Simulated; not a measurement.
in.yaml

```yaml
crystal:
  periodic: [false, false, false]
  atoms:
    - {symbol: Hf, position_ang: [-0.192516, 0.001896, 0.000645]}
    - {symbol: N, position_ang: [1.929909, -0.005939, -0.000964]}
    - {symbol: H, position_ang: [2.396550, -0.982521, -0.007143]}
    - {symbol: H, position_ang: [2.494360, 0.377912, 0.819873]}
    - {symbol: H, position_ang: [2.381838, 0.351414, -0.913485]}
basis:
  gaussian: {orbitals: def2-SVP}
total_charge: 1
magnetization: {spin_polarized: true, initial_magnetization: 3}
hamiltonian: {xc: hf}
output: {orbitals: {seedname: orbitals}}
```

```sh
$ dft run in.yaml --threads 1 --pin off --events-out ev --progress --plain --max-ram 2393MiB
```

The program prints:

```
623 factors; integrals over basis functions are off by at most 1.1e-3 eV
mean field evaluation 1: about -2794.9681 eV, gradient 4.7e1 eV
mean field evaluation 2: about -2794.9746 eV, gradient 4.7e1 eV
mean field evaluation 4: about -2811.3824 eV, gradient 8.1e0 eV
mean field evaluation 8: about -2812.0268 eV, gradient 2.9e-1 eV
mean field evaluation 16: about -2812.1167 eV, gradient 1.1e0 eV
mean field evaluation 32: about -2812.1238 eV, gradient 1.1e-5 eV
mean field evaluation 64: about -2812.0362 eV, gradient 8.8e-2 eV
mean field evaluation 96: about -2811.9582 eV, gradient 5.8e-1 eV
mean field evaluation 128: about -2811.9572 eV, gradient 5.7e-1 eV
mean field evaluation 160: about -2811.9492 eV, gradient 1.4e-1 eV
mean field evaluation 192: about -2812.0033 eV, gradient 6.4e-2 eV
mean field evaluation 224: about -2811.9553 eV, gradient 1.5e-1 eV
mean field evaluation 256: about -2811.9104 eV, gradient 6.2e-1 eV
mean field evaluation 288: about -2811.9278 eV, gradient 3.0e-1 eV
mean field evaluation 320: about -2810.9398 eV, gradient 8.5e-1 eV
mean field evaluation 352: about -2812.1216 eV, gradient 2.9e-1 eV
mean field evaluation 384: about -2805.4175 eV, gradient 2.6e1 eV
mean field evaluation 416: about -2808.7284 eV, gradient 2.2e0 eV
mean field evaluation 448: about -2812.0401 eV, gradient 2.6e-1 eV
mean field -2812.12384377 eV, -103.3436451325 hartree, gradient 4.9e-6 eV, S^2 3.754845; 4 other end points of the search recorded, 0 dependent functions left out
reference -2812.12384377 eV, -103.3436451325 hartree; 12, 9 occupied and 49, 52 virtual orbitals, 623 factors
Total energy: -2812.12384377 eV, -103.3436451325 hartree
```

Ran on 1 thread of Arm Neoverse N1, shared host: 7.5 s wall, 0.1 GiB peak host memory.
